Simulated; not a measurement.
**C₂H₅N: energies and forces away from the minimum**

The task here is to estimate one member of a computed series from the others.

Program: an electronic-structure code, Gaussian basis. Level of theory: single points with forces in def2-TZVPP. These are calculated values, not measurements.

Levels: PBE-D4, r2SCAN-D4, PBE0-D4, wB97M-V, Hartree-Fock, MP2, CCSD, CCSD(T). Each coordinate is moved by a Gaussian draw of the width named (0.7 of it for atoms other than hydrogen): 0.09, 0.02, 0.04, 0.06 Å.

Cores are frozen in the correlated methods.

6 further runs of the same task are left out: 6 set aside as unsound or not needed.

### Where the work starts

8 atoms, charge 0, spin multiplicity 1.

Atoms are counted from 1 here; the program's logs count them from 0.

Bond lengths: C1–C2 1.501 Å, C1–H4 1.090 Å, C1–H5 1.090 Å, C1–H6 1.086 Å, C2–N3 1.253 Å, C2–H7 1.087 Å, N3–H8 1.021 Å. Angles: C2–C1–H4 109.7°, C2–C1–H5 109.7°, C2–C1–H6 111.7°, H4–C1–H5 107.5°, H4–C1–H6 109.0°, H5–C1–H6 109.1°, C1–C2–N3 127.5°, C1–C2–H7 116.6°, N3–C2–H7 115.8°, C2–N3–H8 114.8°.

As a file:

```mol
C2H5N
  3D, bonds by distance, orders not assigned

  8  7  0  0  0  0  0  0  0  0999 V2000
   -0.4877    0.6214   -0.2797 C   0  0
    0.5950   -0.1502    0.4171 C   0  0
    0.7818   -1.3888    0.3998 N   0  0
   -0.4290    0.4490   -1.3545 H   0  0
   -1.4635    0.2708    0.0565 H   0  0
   -0.4081    1.6869   -0.0870 H   0  0
    1.3039    0.4273    1.0042 H   0  0
    0.1077   -1.9165   -0.1563 H   0  0
  1  2  8  0
  1  4  8  0
  1  5  8  0
  1  6  8  0
  2  3  8  0
  2  7  8  0
  3  8  8  0
M  END
```

Set-up of the first run:

relax/in.yaml

```yaml
crystal:
  periodic: [false, false, false]
  atoms:
    - {symbol: C, position_ang: [-0.487710, 0.621430, -0.279750]}
    - {symbol: C, position_ang: [0.595010, -0.150180, 0.417120]}
    - {symbol: N, position_ang: [0.781840, -1.388770, 0.399800]}
    - {symbol: H, position_ang: [-0.429050, 0.448960, -1.354470]}
    - {symbol: H, position_ang: [-1.463530, 0.270820, 0.056450]}
    - {symbol: H, position_ang: [-0.408110, 1.686920, -0.087020]}
    - {symbol: H, position_ang: [1.303890, 0.427300, 1.004210]}
    - {symbol: H, position_ang: [0.107670, -1.916480, -0.156340]}
basis:
  gaussian: {orbitals: def2-TZVP}
hamiltonian: {xc: pbe0, dispersion: d4}
relax: {f_tol: 0.005, max_steps: 200}
```

The command line of these runs was not kept.

Steps of the session up to this table: Relaxation at PBE0-D4; Reference energies at the minimum; Structure 1, width 0.09 Å; Structure 2, width 0.02 Å; Structure 3, width 0.04 Å; Structure 4, width 0.06 Å.

One table of the session follows, with a row left open; its other results are not shown here.

```
   method  RMS force component (eV/Å)  angle to CCSD(T) forces (°)  dipole (D)
   PBE-D4                       1.695                          4.4        2.75
r2SCAN-D4                       1.830                          6.1        2.83
  PBE0-D4                           ?                            ?           ?
  wB97M-V                       2.011                          7.0        2.82
  CCSD(T)                       1.933                    reference        2.66
```

**Question.** Estimate the row for PBE0-D4.

As computed: RMS force component (eV/Å): 1.922; angle to CCSD(T) forces (°): 8.2; dipole (D): 2.83. In the column «RMS force component (eV/Å)» it lies between r2SCAN-D4 (1.830) and CCSD(T) (1.933).

Time and hardware: 57 timed runs behind this (inputs of 8 atoms) took 1.9 s to 2.7 min of wall time each (median 3.4 s), on 2 threads (processor not recorded). Among them: PBE-D4/def2-TZVPP (11 runs), 1.9 to 3 s each; PBE0-D4/def2-TZVPP (11 runs), 2.2 to 3.6 s each; r2SCAN-D4/def2-TZVPP (11 runs), 2.6 to 4 s each; wB97M-V/def2-TZVPP (11 runs), 4.8 to 8 s each; PBE0-D4/def2-TZVP relaxation, 54 s; CCSD(T)/def2-TZVPP (11 runs), 17 s to 2.7 min each. This isn't a like-for-like benchmark. The program was a development build.
